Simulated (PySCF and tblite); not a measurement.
Results of a calculation; reference values are marked as such.
## Conformers and averaged properties: C3H8O2, numbered as in [CH3:1][O:2][CH2:3][CH2:4][OH:5]

Conformers came from 90 starts (ETKDG and KDG, MMFF94s, GFN2-xTB); geometries are PBE0-D3(BJ)/def2-SVP. Free energies are PBE0-D3(BJ)/def2-TZVP single points with GFN2-xTB rigid-rotor and vibrational terms (modes under about 100 cm⁻¹ blended into free rotors). Symmetry numbers and mirror images are counted. Conformers within 4 kcal/mol (GFN2-xTB free energy) were kept, 5 at most. GIAO shieldings: PBE0/pcSseg-1. Shifts are against TMS (¹H), TMS (¹³C) at the same level. Codes: tblite and PySCF.

Torsions listed: C1–O2–C3–C4, O2–C3–C4–O5, C3–C4–O5–H5. Of a mirror pair one member is shown.

```csv
conformer,shape,symmetry,E(GFN2) kcal/mol,E(DFT) kcal/mol,G(298.15 K) kcal/mol,weight %,dipole D
1,"172°, -58°, 48°",C1 (pair),0.00,0.00,0.00,89.8,2.33
2,"82°, 52°, -39°",C1 (pair),0.31,1.34,1.38,8.7,2.30
3,"-179°, -179°, -68°",C1 (pair),1.47,2.79,2.49,1.3,1.99
4,"79°, 178°, -66°",C1 (pair),1.09,4.04,3.96,0.1,0.47
5,"-80°, -175°, -67°",C1 (pair),1.68,4.27,4.13,0.1,2.26
```

Weights (%) against temperature:

```csv
T (K),1,2,3,4,5,S(mix) cal/mol/K
220,95.5,4.2,0.3,0.0,0.0,1.77
260,92.7,6.5,0.7,0.0,0.0,1.95
298.15,89.8,8.7,1.3,0.1,0.1,2.13
340,86.3,11.0,2.2,0.2,0.2,2.33
380,83.0,12.9,3.3,0.4,0.4,2.52
```

Averaged shifts at 298.15 K. ¹H: 3.59 (H4, 2H), 3.34 (H1, 3H), 3.14 (H3, 2H) ppm. ¹³C: 75.4 (C3), 62.4 (C4), 59.3 (C1) ppm.

Coordinates of conformer 1 (Å):

```xyz
13

C    -1.462    1.071   -0.597
O    -0.869    0.214    0.328
C     0.047   -0.689   -0.231
C     0.719   -1.395    0.924
O     1.338   -0.477    1.776
H    -2.138    1.744   -0.052
H    -0.710    1.683   -1.133
H    -2.052    0.518   -1.353
H    -0.459   -1.413   -0.901
H     0.806   -0.145   -0.829
H    -0.039   -2.007    1.455
H     1.488   -2.085    0.541
H     0.677    0.209    1.934
```

Coordinates of conformer 2 (Å):

```xyz
13

C     1.489   -0.848   -0.217
O     0.203   -1.048    0.293
C    -0.389    0.093    0.867
C    -0.994    0.980   -0.207
O    -1.845    0.237   -1.026
H     1.516   -0.120   -1.049
H     2.186   -0.495    0.568
H     1.851   -1.815   -0.595
H    -1.190   -0.280    1.524
H     0.338    0.652    1.489
H    -1.574    1.789    0.267
H    -0.187    1.472   -0.790
H    -1.408   -0.617   -1.142
```

H on N, O and S are left out: they exchange, and hydrogen bonds move them by several ppm. Shifts are unscaled: against experiment ¹³C can be off by 15 ppm or more and ¹H by 0.8 ppm. For its torsions the set is small; conformers may be missing.

Search and properties took 95 s on 1 thread of Arm Neoverse V1 (shared host) (rough), launched as `OMP_NUM_THREADS=1 python ens_run.py task.json out`.
